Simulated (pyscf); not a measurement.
## Routes from `[CH3][Cl]` + `[F][AlH][F]`

Row 1 breaks two bonds and forms two; row 2 breaks three and forms three, as a hydrogen moves from Al to C while another leaves C with the chlorine. Each was searched with GFN2-xTB (tblite) first. PySCF, gas phase, ωB97X-D3(BJ)/def2-SVP geometries. Energies: ωB97M-D3(BJ)/def2-TZVP, kcal/mol, from the separated reactants, singlet surface; ΔG‡ with ideal gas, 1 atm, RRHO with modes under 100 cm⁻¹ raised to 100, one conformer, R ln 2 for chiral ones without a mode under 150 cm⁻¹.

```tsv
products	type	ΔE‡	ΔE	ΔG‡ 298 K	ΔG‡ 900 K	ν‡ (cm⁻¹)
CH₄ + F–Al(F)–Cl	four-centre exchange	34.4	-52.6	44.7	64.7	848i
H₃C–Al(F)–F + HCl	multi-bond step	52.2	-17.8	61.1	79.6	819i
```

Row 1: On the reactant side the descent ends in an adduct with a Al–Cl contact (not fully relaxed), 16.3 kcal/mol under the separated species and 49.2 kcal/mol under the saddle at ωB97X-D3(BJ)/def2-TZVP. On the product side the descent ends in a complex, 6.8 kcal/mol under the separated species and 93.5 kcal/mol under the saddle at ωB97X-D3(BJ)/def2-TZVP. Row 2: On the product side the descent ends in an adduct with a Al–Cl contact, 9.5 kcal/mol under the separated species and 79.4 kcal/mol under the saddle at ωB97X-D3(BJ)/def2-TZVP. 

Plain bond fissions and candidates not yet searched are not listed, and one of them may be faster. Each barrier is that of the saddle found; lower ones may exist.
